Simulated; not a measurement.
Reactions of C₂H₆N₂O (`N=C(O)CN`).

Isolated molecules relaxed with PBE0-D4/def2-TZVP; ΔE leaves out vibrations. CCSD(T)/CBS adds triple-zeta CCSD(T) − MP2 to the extrapolated MP2 energy (def2 sets, frozen cores). This one scheme is used for every species, atoms too. For atomizations the MP2-based limit and the directly extrapolated one differ by several kJ/mol either way, and by 10 to 25 for some Ge, Se and Sn compounds, so smaller differences from it don't rank the levels. Functionals use def2-TZVPP. Open shells (•) are unrestricted, without spin–orbit coupling. Spin–orbit coupling would lower the free atoms: a little for C, O. Each species was taken in one conformer, which may not be the lowest.

```
                                     reaction  PBE0-D4 (kJ/mol)  HF/CBS(def2) (kJ/mol)  ωB97X-V (kJ/mol)  MP2/CBS(def2) (kJ/mol)  CCSD(T)/CBS(def2) (kJ/mol)
`N=C(O)CN` + `C=C=N` → `N=C=CC(=N)O` + CH₃NH₂                 4                      9                10                       3                           8
                        `N=C(O)CN` → `N=COCN`                62                     59                60                      66                          63
  `N=C(O)CN` + `C#CNC` → `C#CN(C)CN` + `N=CO`                18                     24                18                      14                          17
          `N=C(O)CN` + H–F → `N=C(F)CN` + H₂O                15                      9                11                      22                          17
        `N=C(O)CN` + H₂S → `N=C(O)S` + CH₃NH₂                20                     31                25                      20                          25
         `N=C(O)CN` → 2 C• + 6 H• + 2 N• + O•              4303                   2868              4295                    4360                        4273
   `N=C(O)CN` → `[CH2]` (triplet) + `N=C(N)O`               392                    250               409                     410                         402
                      `N=C(O)CN` → `N=C(N)CO`                 8                     12                10                       9                          10
                      `N=C(O)CN` → `NC(N)=CO`                54                     69                63                      57                          58
                      `N=C(O)CN` → `CNC(N)=O`               -90                    -95               -88                     -82                         -77
```

Largest T1 diagnostic: 0.015, for `N=C=CC(=N)O`.

Wall-clock times of runs on species here (2 to 14 atoms): PBE0-D4/def2-TZVPP single point (18 runs), 0.15 to 3.3 s each; wB97X-V/def2-TZVPP single point (18 runs), 0.4 to 8.5 s each; PBE0-D4/def2-TZVP relaxation (18 runs), 0.6 to 53 s each; CCSD(T)/def2-TZVPP single point (18 runs), 0.25 s to 16 min each; PBE0-D4/def2-TZVP vibrational analysis (14 runs), 0.8 to 98 s each. They ran on 2 to 4 threads of various AMD EPYC, Arm Neoverse and Intel Xeon processors (where recorded). Some hosts were shared, so the times are rough. The program was a development build.
